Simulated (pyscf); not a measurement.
Single points on ωB97X-D3(BJ)/def2-SVP structures (PySCF, gas phase).

### Question
`[OH2]` + `[OH][Si]([F])([F])[Cl]` -> `[OH][Si]([OH])([F])[F]` + `[ClH]`
Surface: singlet. Broken: H–O, Cl–Si. Formed: O–Si, Cl–H. Give ΔE‡ and ΔE from ωB97M-D3(BJ)/def2-TZVP, relative to the separated reactants.

### Answer
ΔE‡ = 12.2 kcal/mol, ΔE = -5.2 kcal/mol. Zero-point energy shifts the barrier by +0.8 kcal/mol. It is a four-centre exchange, with an imaginary mode of 376i cm⁻¹. On the reactant side the descent ends in an adduct with a O–Si contact (not fully relaxed), 8.1 kcal/mol over the separated species and 5.0 kcal/mol under the saddle at ωB97X-D3(BJ)/def2-TZVP. On the product side the descent ends in a complex, 6.0 kcal/mol under the separated species and 22.4 kcal/mol under the saddle at ωB97X-D3(BJ)/def2-TZVP. What is counted as formed (O–Si) is already present as a longer contact in the reactant adduct. As that end is not fully relaxed, it is not shown to be a minimum, nor its formation a separate step. One saddle was located; it need not be the lowest between these sides.
